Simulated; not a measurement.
Born–Oppenheimer molecular dynamics of H₃OS (5 atoms, charge 0, multiplicity 2). It starts at the highest image of a converged band. Of that band: The top lies less than 8 meV above the higher end, about what the thresholds resolve: that end is a shoulder or a very shallow well. A vibrational analysis at the climbing image gives one clearly imaginary mode, 201i cm⁻¹: a first-order saddle point.

All numbers below come from UKS PBE-D4/6-31G*.

```yaml
ensemble: NVE (velocity Verlet)
time_step: 0.5 fs
steps_asked: 200
starting_velocities_drawn_for: 100 K
seed: 3288
```

First frame:

```xyz
5
Properties=species:S:1:pos:R:3
H 0.140 -0.566 1.119
O 0.053 -0.684 -1.107
S -0.266 0.718 0.948
H -0.870 -0.575 -1.438
H 0.945 1.106 0.478
```

Task: What does the run give?

Result: The run went to its last step.

```yaml
steps_done: 200
time_covered: 100 fs
mean_temperature_over_the_second_half: 100 K
spread_of_the_potential_energy_over_the_second_half: 5.4 meV per atom
mean_potential_energy_of_the_second_half_above_the_start: 0.0 meV per atom
```

The conserved energy stayed within 0.11 meV per atom of its start (net change 0.11 meV per atom), so the integration is sound. A run of 0.1 ps of so small a system gives no equilibrium averages.

Task: What happens to the structure?

Result: The step under study would form H1–S3 and break H1–O2. These pairs go: H1–S3 1.36 → 1.45 Å, H1–O2 2.23 → 1.52 Å. In the last frame they stand as after the step (other bonds may differ from the relaxed reactants and products). It ends as H2S + HO. Pairs count as bonded within 1.25 times the sum of covalent radii (0.12 Å more for H–H). Another seed would give other details.

Task: How do temperature and energy run in time?

Result: 
```tsv
time (fs)	T (K)	potential energy less start (eV)	conserved less start (meV/atom)
0.0	100	0.000	0.00
8.0	39	0.024	0.06
16.0	19	0.032	0.09
24.0	62	0.015	0.04
32.0	77	0.009	0.00
40.0	28	0.028	0.07
48.0	23	0.030	0.08
56.0	98	0.001	0.00
64.0	57	0.017	0.04
72.0	30	0.028	0.09
80.0	72	0.011	0.06
88.0	140	-0.015	0.01
96.0	213	-0.043	0.06
```

Time of the run: 7 min on 1 CPU thread of a shared host.
